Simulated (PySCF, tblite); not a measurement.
# C₂H₃N: diradical character, part 2 of 4

tblite 0.8.0 and PySCF 2.14.0. Atoms count from 0. Earlier steps stand in the parts before.

## 8. Diradical character: LC-wPBE/def2-TZVP, geometry of multiplicity 3

The job: settings as JSON, then the geometry in Å.

```
{"job": {"kind": "bs", "xc": "LC-wPBE", "basis": "def2-TZVP", "rks": true, "grid": 1}, "charge": 0, "high_spin_multiplicity": 3}
C      1.449513    -1.081668    -0.150107
C      0.639909     0.064155    -0.038638
N     -0.697726     0.004418     0.027749
H      1.039329     1.094658     0.001752
H     -1.279886     0.830284     0.114317
H     -1.144895    -0.907868     0.001778
```

Level: LC-wPBE/def2-TZVP high-spin, broken-symmetry and restricted single points, gas phase.

The log of the run:

```text
high-spin state, multiplicity 3
final grid: 22896 points
cycle   1  E = -132.5309513596  dE = -1.637e-02  |g| = 4.356e-02  |ddm| = 1.713e-01
cycle   2  E = -132.5318708510  dE = -9.195e-04  |g| = 2.444e-02  |ddm| = 6.343e-02
cycle   3  E = -132.5321671792  dE = -2.963e-04  |g| = 6.693e-03  |ddm| = 1.944e-02
cycle   4  E = -132.5322151617  dE = -4.798e-05  |g| = 2.955e-03  |ddm| = 1.478e-02
cycle   5  E = -132.5322243506  dE = -9.189e-06  |g| = 1.008e-03  |ddm| = 7.287e-03
cycle   6  E = -132.5322266552  dE = -2.305e-06  |g| = 7.568e-04  |ddm| = 3.444e-03
cycle   7  E = -132.5322274948  dE = -8.397e-07  |g| = 2.822e-04  |ddm| = 1.702e-03
cycle   8  E = -132.5322278083  dE = -3.134e-07  |g| = 1.115e-04  |ddm| = 9.539e-04
cycle   9  E = -132.5322278426  dE = -3.437e-08  |g| = 3.478e-05  |ddm| = 3.231e-04
cycle  10  E = -132.5322278458  dE = -3.137e-09  |g| = 1.161e-05  |ddm| = 1.176e-04
converged SCF energy = -132.5322278458

broken-symmetry state, M_S = 0, start: spins of the second site flipped
final grid: 22896 points
cycle   1  E = -132.5232090737  dE = -4.289e-03  |g| = 2.305e-02  |ddm| = 1.072e-01
cycle   2  E = -132.5237050075  dE = -4.959e-04  |g| = 9.187e-03  |ddm| = 4.614e-02
cycle   3  E = -132.5237999835  dE = -9.498e-05  |g| = 6.874e-03  |ddm| = 2.391e-02
cycle   4  E = -132.5238360051  dE = -3.602e-05  |g| = 1.965e-03  |ddm| = 9.733e-03
cycle   5  E = -132.5238447741  dE = -8.769e-06  |g| = 1.158e-03  |ddm| = 4.597e-03
cycle   6  E = -132.5238495419  dE = -4.768e-06  |g| = 6.184e-04  |ddm| = 3.638e-03
cycle   7  E = -132.5238510762  dE = -1.534e-06  |g| = 4.701e-04  |ddm| = 1.506e-03
cycle   8  E = -132.5238526124  dE = -1.536e-06  |g| = 4.817e-04  |ddm| = 1.391e-03
cycle   9  E = -132.5238500934  dE =  2.519e-06  |g| = 4.210e-04  |ddm| = 2.268e-03
cycle  10  E = -132.5238447997  dE =  5.294e-06  |g| = 1.980e-04  |ddm| = 7.760e-03
cycle  11  E = -132.5238440072  dE =  7.925e-07  |g| = 8.370e-05  |ddm| = 3.599e-03
cycle  12  E = -132.5238439556  dE =  5.165e-08  |g| = 3.861e-05  |ddm| = 1.015e-03
cycle  13  E = -132.5238439608  dE = -5.196e-09  |g| = 1.806e-05  |ddm| = 2.361e-04
converged SCF energy = -132.5238439608

<S^2> high spin = 2.0114, broken symmetry = 1.0101
E(HS) - E(BS) = -1840.05 cm-1
J_noodleman = 1840.05 cm-1
J_unprojected = 920.03 cm-1
J_yamaguchi = 1837.64 cm-1

restricted closed-shell singlet
final grid: 22896 points
cycle   1  E = -132.5123266614  dE =  7.066e-04  |g| = 3.524e-01  |ddm| = 5.104e-01
cycle   2  E = -132.5065779028  dE =  5.749e-03  |g| = 3.874e-01  |ddm| = 4.327e-01
cycle   3  E = -132.5409818532  dE = -3.440e-02  |g| = 9.738e-03  |ddm| = 2.293e-01
cycle   4  E = -132.5410151775  dE = -3.332e-05  |g| = 4.432e-03  |ddm| = 1.250e-02
cycle   5  E = -132.5410229072  dE = -7.730e-06  |g| = 1.399e-03  |ddm| = 5.540e-03
cycle   6  E = -132.5410239977  dE = -1.091e-06  |g| = 6.719e-04  |ddm| = 2.172e-03
cycle   7  E = -132.5410243192  dE = -3.215e-07  |g| = 1.942e-04  |ddm| = 1.583e-03
cycle   8  E = -132.5410243728  dE = -5.356e-08  |g| = 7.847e-05  |ddm| = 6.874e-04
cycle   9  E = -132.5410243840  dE = -1.121e-08  |g| = 2.750e-05  |ddm| = 2.639e-04
cycle  10  E = -132.5410243856  dE = -1.585e-09  |g| = 1.130e-05  |ddm| = 1.009e-04
converged SCF energy = -132.5410243856
```

It took 11 s on 1 thread of Arm Neoverse V1, shared host; peak memory 0.39 GiB.

J and the spin gap of this run are not to be taken as properties: a closed-shell solution lies below the broken-symmetry one.

From this job:

```
                   quantity          value
closed shell less high spin  -5.5 kcal/mol
```

## 9. Diradical character: TPSS/def2-TZVP, geometry of multiplicity 3

The job: settings as JSON, then the geometry in Å.

```
{"job": {"kind": "bs", "xc": "TPSS", "basis": "def2-TZVP", "rks": true, "grid": 2}, "charge": 0, "high_spin_multiplicity": 3}
C      1.449513    -1.081668    -0.150107
C      0.639909     0.064155    -0.038638
N     -0.697726     0.004418     0.027749
H      1.039329     1.094658     0.001752
H     -1.279886     0.830284     0.114317
H     -1.144895    -0.907868     0.001778
```

Method: TPSS/def2-TZVP high-spin, broken-symmetry and restricted single points, gas phase.

The log of the run:

```text
high-spin state, multiplicity 3
final grid: 49528 points
cycle   1  E = -132.6511649891  dE = -1.761e-02  |g| = 8.401e-02  |ddm| = 3.264e-01
cycle   2  E = -132.6441879052  dE =  6.977e-03  |g| = 1.424e-01  |ddm| = 2.018e-01
cycle   3  E = -132.6545318683  dE = -1.034e-02  |g| = 2.489e-02  |ddm| = 1.186e-01
cycle   4  E = -132.6547573243  dE = -2.255e-04  |g| = 7.351e-03  |ddm| = 1.639e-02
cycle   5  E = -132.6547751063  dE = -1.778e-05  |g| = 3.849e-03  |ddm| = 1.106e-02
cycle   6  E = -132.6547848791  dE = -9.773e-06  |g| = 6.529e-04  |ddm| = 8.218e-03
cycle   7  E = -132.6547851284  dE = -2.493e-07  |g| = 1.560e-04  |ddm| = 8.921e-04
cycle   8  E = -132.6547851441  dE = -1.571e-08  |g| = 5.289e-05  |ddm| = 2.264e-04
cycle   9  E = -132.6547851458  dE = -1.710e-09  |g| = 1.724e-05  |ddm| = 8.648e-05
converged SCF energy = -132.6547851458

broken-symmetry state, M_S = 0, start: spins of the second site flipped
final grid: 49528 points
cycle   1  E = -132.6240332839  dE =  1.721e-02  |g| = 2.494e-01  |ddm| = 8.709e-01
cycle   2  E = -131.5730156581  dE =  1.051e+00  |g| = 1.279e+00  |ddm| = 1.238e+00
cycle   3  E = -132.6450590648  dE = -1.072e+00  |g| = 1.763e-01  |ddm| = 1.107e+00
cycle   4  E = -132.6591969863  dE = -1.414e-02  |g| = 8.808e-02  |ddm| = 1.647e-01
cycle   5  E = -132.6626775927  dE = -3.481e-03  |g| = 1.152e-02  |ddm| = 4.971e-02
cycle   6  E = -132.6627711293  dE = -9.354e-05  |g| = 5.432e-03  |ddm| = 1.954e-02
cycle   7  E = -132.6628455370  dE = -7.441e-05  |g| = 4.197e-03  |ddm| = 1.694e-02
cycle   8  E = -132.6628574283  dE = -1.189e-05  |g| = 4.297e-03  |ddm| = 2.648e-03
cycle   9  E = -132.6626672818  dE =  1.901e-04  |g| = 2.551e-03  |ddm| = 6.930e-02
cycle  10  E = -132.6626650671  dE =  2.215e-06  |g| = 1.254e-03  |ddm| = 1.484e-02
cycle  11  E = -132.6626660032  dE = -9.361e-07  |g| = 3.002e-04  |ddm| = 1.556e-03
cycle  12  E = -132.6626660574  dE = -5.423e-08  |g| = 3.428e-04  |ddm| = 1.278e-03
cycle  13  E = -132.6626661179  dE = -6.042e-08  |g| = 9.502e-05  |ddm| = 5.070e-04
cycle  14  E = -132.6626661265  dE = -8.638e-09  |g| = 6.766e-05  |ddm| = 4.488e-04
converged SCF energy = -132.6626661265

<S^2> high spin = 2.0083, broken symmetry = 0.0004
E(HS) - E(BS) = 1729.68 cm-1
J_noodleman = -1729.68 cm-1
J_unprojected = -864.84 cm-1
J_yamaguchi = -861.46 cm-1

restricted closed-shell singlet
final grid: 49528 points
cycle   1  E = -131.8431648610  dE =  7.944e-01  |g| = 1.542e+00  |ddm| = 1.678e+00
cycle   2  E = -127.3144864176  dE =  4.529e+00  |g| = 3.620e+00  |ddm| = 5.205e+00
cycle   3  E = -132.4778496841  dE = -5.163e+00  |g| = 8.123e-01  |ddm| = 4.958e+00
cycle   4  E = -132.6405034510  dE = -1.627e-01  |g| = 2.719e-01  |ddm| = 6.236e-01
cycle   5  E = -132.6543934644  dE = -1.389e-02  |g| = 1.835e-01  |ddm| = 3.727e-01
cycle   6  E = -132.6608388437  dE = -6.445e-03  |g| = 8.066e-02  |ddm| = 1.605e-01
cycle   7  E = -132.6625443080  dE = -1.705e-03  |g| = 1.998e-02  |ddm| = 8.513e-02
cycle   8  E = -132.6626634285  dE = -1.191e-04  |g| = 2.713e-03  |ddm| = 2.163e-02
cycle   9  E = -132.6626656721  dE = -2.244e-06  |g| = 1.000e-03  |ddm| = 3.789e-03
cycle  10  E = -132.6626660858  dE = -4.137e-07  |g| = 2.114e-04  |ddm| = 1.497e-03
cycle  11  E = -132.6626661024  dE = -1.660e-08  |g| = 2.452e-05  |ddm| = 2.986e-04
cycle  12  E = -132.6626661026  dE = -1.899e-10  |g| = 4.687e-06  |ddm| = 2.649e-05
converged SCF energy = -132.6626661026
```

Wall time 23 s (1 thread of Arm Neoverse V1, shared host); peak memory 0.4 GiB.

The broken-symmetry state collapsed to a closed shell, so its J has no meaning.

From this job:

```
                   quantity          value
closed shell less high spin  -4.9 kcal/mol
```

## 10. Diradical character: TPSS/def2-TZVP, other SCF options, geometry of multiplicity 3

The job: settings as JSON, then the geometry in Å.

```
{"job": {"kind": "bs", "xc": "TPSS", "basis": "def2-TZVP", "rks": true, "grid": 2, "scf": {"guess": "1e", "max_cycle": 91}}, "charge": 0, "high_spin_multiplicity": 3}
C      1.449513    -1.081668    -0.150107
C      0.639909     0.064155    -0.038638
N     -0.697726     0.004418     0.027749
H      1.039329     1.094658     0.001752
H     -1.279886     0.830284     0.114317
H     -1.144895    -0.907868     0.001778
```

Level: TPSS/def2-TZVP high-spin, broken-symmetry and restricted single points, gas phase.

The log of the run:

```text
high-spin state, multiplicity 3
final grid: 49528 points
cycle   1  E = -102.5044944497  dE =  3.778e+00  |g| = 4.405e+00  |ddm| = 9.730e+01
cycle   2  E = -108.7726219465  dE = -6.268e+00  |g| = 6.506e+00  |ddm| = 9.736e+01
cycle   3  E = -124.0797571567  dE = -1.531e+01  |g| = 3.410e+00  |ddm| = 4.403e+00
cycle   4  E = -128.6575339313  dE = -4.578e+00  |g| = 1.948e+00  |ddm| = 5.272e+00
cycle   5  E = -125.9241709172  dE =  2.733e+00  |g| = 3.016e+00  |ddm| = 5.284e+00
cycle   6  E = -132.5839469761  dE = -6.660e+00  |g| = 3.089e-01  |ddm| = 1.613e+00
cycle   7  E = -132.6392355037  dE = -5.529e-02  |g| = 1.880e-01  |ddm| = 6.364e-01
cycle   8  E = -132.6477709251  dE = -8.535e-03  |g| = 1.054e-01  |ddm| = 3.131e-01
cycle   9  E = -132.6536955383  dE = -5.925e-03  |g| = 3.972e-02  |ddm| = 1.278e-01
cycle  10  E = -132.6545843916  dE = -8.889e-04  |g| = 1.562e-02  |ddm| = 3.545e-02
cycle  11  E = -132.6547752936  dE = -1.909e-04  |g| = 3.571e-03  |ddm| = 3.542e-02
cycle  12  E = -132.6547837145  dE = -8.421e-06  |g| = 1.325e-03  |ddm| = 6.514e-03
cycle  13  E = -132.6547850402  dE = -1.326e-06  |g| = 2.737e-04  |ddm| = 2.768e-03
cycle  14  E = -132.6547851414  dE = -1.013e-07  |g| = 7.207e-05  |ddm| = 6.261e-04
cycle  15  E = -132.6547851450  dE = -3.521e-09  |g| = 3.616e-05  |ddm| = 1.713e-04
converged SCF energy = -132.6547851450

broken-symmetry state, M_S = 0, start: spins of the second site flipped
final grid: 49528 points
cycle   1  E = -132.6240378129  dE =  1.720e-02  |g| = 2.494e-01  |ddm| = 8.708e-01
cycle   2  E = -131.5732808718  dE =  1.051e+00  |g| = 1.279e+00  |ddm| = 1.238e+00
cycle   3  E = -132.6450647859  dE = -1.072e+00  |g| = 1.763e-01  |ddm| = 1.107e+00
cycle   4  E = -132.6591992564  dE = -1.413e-02  |g| = 8.808e-02  |ddm| = 1.647e-01
cycle   5  E = -132.6626803959  dE = -3.481e-03  |g| = 1.152e-02  |ddm| = 4.973e-02
cycle   6  E = -132.6627760037  dE = -9.561e-05  |g| = 5.459e-03  |ddm| = 1.983e-02
cycle   7  E = -132.6628525022  dE = -7.650e-05  |g| = 4.273e-03  |ddm| = 1.718e-02
cycle   8  E = -132.6628619928  dE = -9.491e-06  |g| = 4.352e-03  |ddm| = 2.084e-03
cycle   9  E = -132.6626666333  dE =  1.954e-04  |g| = 2.639e-03  |ddm| = 7.077e-02
cycle  10  E = -132.6626650328  dE =  1.601e-06  |g| = 1.281e-03  |ddm| = 1.451e-02
cycle  11  E = -132.6626660027  dE = -9.699e-07  |g| = 3.013e-04  |ddm| = 1.658e-03
cycle  12  E = -132.6626660567  dE = -5.405e-08  |g| = 3.460e-04  |ddm| = 1.293e-03
cycle  13  E = -132.6626661177  dE = -6.091e-08  |g| = 9.603e-05  |ddm| = 5.204e-04
cycle  14  E = -132.6626661263  dE = -8.640e-09  |g| = 7.071e-05  |ddm| = 4.682e-04
converged SCF energy = -132.6626661263

<S^2> high spin = 2.0083, broken symmetry = 0.0004
E(HS) - E(BS) = 1729.68 cm-1
J_noodleman = -1729.68 cm-1
J_unprojected = -864.84 cm-1
J_yamaguchi = -861.46 cm-1

restricted closed-shell singlet
final grid: 49528 points
cycle   1  E = -97.2783578929  dE =  7.258e+00  |g| = 7.150e+00  |ddm| = 1.167e+02
cycle   2  E = -108.0464511657  dE = -1.077e+01  |g| = 9.313e+00  |ddm| = 1.166e+02
cycle   3  E = -125.5986030056  dE = -1.755e+01  |g| = 4.056e+00  |ddm| = 7.702e+00
cycle   4  E = -131.8828691069  dE = -6.284e+00  |g| = 1.733e+00  |ddm| = 6.170e+00
cycle   5  E = -131.3547055093  dE =  5.282e-01  |g| = 1.847e+00  |ddm| = 2.253e+00
cycle   6  E = -132.6394097301  dE = -1.285e+00  |g| = 2.845e-01  |ddm| = 1.646e+00
cycle   7  E = -132.6511295753  dE = -1.172e-02  |g| = 1.844e-01  |ddm| = 4.949e-01
cycle   8  E = -132.6616385679  dE = -1.051e-02  |g| = 5.218e-02  |ddm| = 2.455e-01
cycle   9  E = -132.6625591864  dE = -9.206e-04  |g| = 1.892e-02  |ddm| = 6.345e-02
cycle  10  E = -132.6626622485  dE = -1.031e-04  |g| = 3.281e-03  |ddm| = 1.963e-02
cycle  11  E = -132.6626640436  dE = -1.795e-06  |g| = 2.463e-03  |ddm| = 7.757e-03
cycle  12  E = -132.6626660884  dE = -2.045e-06  |g| = 2.113e-04  |ddm| = 3.088e-03
cycle  13  E = -132.6626661011  dE = -1.270e-08  |g| = 6.837e-05  |ddm| = 3.253e-04
cycle  14  E = -132.6626661026  dE = -1.491e-09  |g| = 1.140e-05  |ddm| = 8.234e-05
converged SCF energy = -132.6626661026
```

It took 27 s on 1 thread of Arm Neoverse V1, shared host; peak memory 0.4 GiB.

The broken-symmetry state collapsed to a closed shell, so its J has no meaning.

In short:

```
                   quantity          value
closed shell less high spin  -4.9 kcal/mol
```

## 11. Diradical character: LC-wPBE/6-311G**, grid 0, geometry of multiplicity 3

The job: settings as JSON, then the geometry in Å.

```
{"job": {"kind": "bs", "xc": "LC-wPBE", "basis": "6-311G**", "rks": true, "grid": 0, "x2c": false}, "charge": 0, "high_spin_multiplicity": 3}
C      1.449513    -1.081668    -0.150107
C      0.639909     0.064155    -0.038638
N     -0.697726     0.004418     0.027749
H      1.039329     1.094658     0.001752
H     -1.279886     0.830284     0.114317
H     -1.144895    -0.907868     0.001778
```

Level: LC-wPBE/6-311G** high-spin, broken-symmetry and restricted single points, gas phase.

The log of the run:

```text
high-spin state, multiplicity 3
final grid: 5096 points
cycle   1  E = -132.4843619317  dE =  2.555e-01  |g| = 2.202e-01  |ddm| = 1.380e+00
cycle   2  E = -132.5103163213  dE = -2.595e-02  |g| = 1.539e-01  |ddm| = 4.591e-01
cycle   3  E = -132.5220566975  dE = -1.174e-02  |g| = 3.627e-02  |ddm| = 1.641e-01
cycle   4  E = -132.5231220654  dE = -1.065e-03  |g| = 1.478e-02  |ddm| = 5.551e-02
cycle   5  E = -132.5233095234  dE = -1.875e-04  |g| = 5.693e-03  |ddm| = 2.645e-02
cycle   6  E = -132.5233612803  dE = -5.176e-05  |g| = 2.725e-03  |ddm| = 1.721e-02
cycle   7  E = -132.5233731137  dE = -1.183e-05  |g| = 1.257e-03  |ddm| = 7.309e-03
cycle   8  E = -132.5233783538  dE = -5.240e-06  |g| = 6.125e-04  |ddm| = 4.775e-03
cycle   9  E = -132.5233799602  dE = -1.606e-06  |g| = 2.161e-04  |ddm| = 2.578e-03
cycle  10  E = -132.5233801725  dE = -2.123e-07  |g| = 8.565e-05  |ddm| = 1.046e-03
cycle  11  E = -132.5233802144  dE = -4.197e-08  |g| = 4.495e-05  |ddm| = 3.649e-04
cycle  12  E = -132.5233802243  dE = -9.830e-09  |g| = 1.772e-05  |ddm| = 2.209e-04
converged SCF energy = -132.5233802243

broken-symmetry state, M_S = 0, start: spins of the second site flipped
final grid: 5096 points
cycle   1  E = -132.5139637083  dE = -3.415e-03  |g| = 1.993e-02  |ddm| = 1.129e-01
cycle   2  E = -132.5143453547  dE = -3.816e-04  |g| = 8.310e-03  |ddm| = 4.059e-02
cycle   3  E = -132.5144270041  dE = -8.165e-05  |g| = 6.347e-03  |ddm| = 1.739e-02
cycle   4  E = -132.5144624752  dE = -3.547e-05  |g| = 1.966e-03  |ddm| = 9.344e-03
cycle   5  E = -132.5144717177  dE = -9.242e-06  |g| = 1.075e-03  |ddm| = 4.963e-03
cycle   6  E = -132.5144750245  dE = -3.307e-06  |g| = 4.592e-04  |ddm| = 3.401e-03
cycle   7  E = -132.5144755451  dE = -5.206e-07  |g| = 2.367e-04  |ddm| = 1.036e-03
cycle   8  E = -132.5144759435  dE = -3.984e-07  |g| = 2.009e-04  |ddm| = 9.181e-04
cycle   9  E = -132.5144761944  dE = -2.509e-07  |g| = 2.060e-04  |ddm| = 2.326e-04
cycle  10  E = -132.5144751110  dE =  1.083e-06  |g| = 1.520e-04  |ddm| = 2.148e-03
cycle  11  E = -132.5144745329  dE =  5.782e-07  |g| = 7.686e-05  |ddm| = 2.763e-03
cycle  12  E = -132.5144744346  dE =  9.832e-08  |g| = 3.079e-05  |ddm| = 1.493e-03
cycle  13  E = -132.5144744361  dE = -1.560e-09  |g| = 1.371e-05  |ddm| = 2.452e-04
converged SCF energy = -132.5144744361

<S^2> high spin = 2.0103, broken symmetry = 1.0076
E(HS) - E(BS) = -1954.59 cm-1
J_noodleman = 1954.59 cm-1
J_unprojected = 977.30 cm-1
J_yamaguchi = 1949.47 cm-1

restricted closed-shell singlet
final grid: 5096 points
cycle   1  E = -132.5022068769  dE =  9.509e-04  |g| = 3.577e-01  |ddm| = 5.371e-01
cycle   2  E = -132.4967976168  dE =  5.409e-03  |g| = 3.900e-01  |ddm| = 4.832e-01
cycle   3  E = -132.5317249815  dE = -3.493e-02  |g| = 9.663e-03  |ddm| = 2.506e-01
cycle   4  E = -132.5317571052  dE = -3.212e-05  |g| = 4.102e-03  |ddm| = 1.146e-02
cycle   5  E = -132.5317640808  dE = -6.976e-06  |g| = 1.238e-03  |ddm| = 5.649e-03
cycle   6  E = -132.5317649590  dE = -8.782e-07  |g| = 6.364e-04  |ddm| = 2.081e-03
cycle   7  E = -132.5317652225  dE = -2.634e-07  |g| = 1.775e-04  |ddm| = 1.512e-03
cycle   8  E = -132.5317652642  dE = -4.171e-08  |g| = 7.189e-05  |ddm| = 5.671e-04
cycle   9  E = -132.5317652738  dE = -9.646e-09  |g| = 2.437e-05  |ddm| = 2.591e-04
converged SCF energy = -132.5317652738
```

Run time: 4.4 s. Hardware: 1 thread of Arm Neoverse V1, shared host; peak memory 0.4 GiB.

J and the spin gap of this run are not to be taken as properties: a closed-shell solution lies below the broken-symmetry one.

In short:

```
                   quantity          value
closed shell less high spin  -5.3 kcal/mol
```

## 12. Diradical character: CASSCF and SC-NEVPT2/def2-TZVP, geometry of multiplicity 3

The job: settings as JSON, then the geometry in Å.

```
{"job": {"kind": "cas", "basis": "def2-TZVP", "active": "natural", "max": 8, "shift": -1}, "charge": 0, "high_spin_multiplicity": 3}
C      1.449513    -1.081668    -0.150107
C      0.639909     0.064155    -0.038638
N     -0.697726     0.004418     0.027749
H      1.039329     1.094658     0.001752
H     -1.279886     0.830284     0.114317
H     -1.144895    -0.907868     0.001778
```

Level: CASSCF and SC-NEVPT2/def2-TZVP spin states, gas phase.

The log of the run:

```text
Refused: active space of 1 electrons is not consistent with 22 electrons in all: the core would hold an odd number
```

Run time: 1.2 s. Hardware: 1 thread of Arm Neoverse V1, shared host; peak memory 0.4 GiB.

Why it failed: The active space doesn't fit the electron count: the core would hold an odd number. The remedy is to add one active electron.

[end of part 2 of 4]
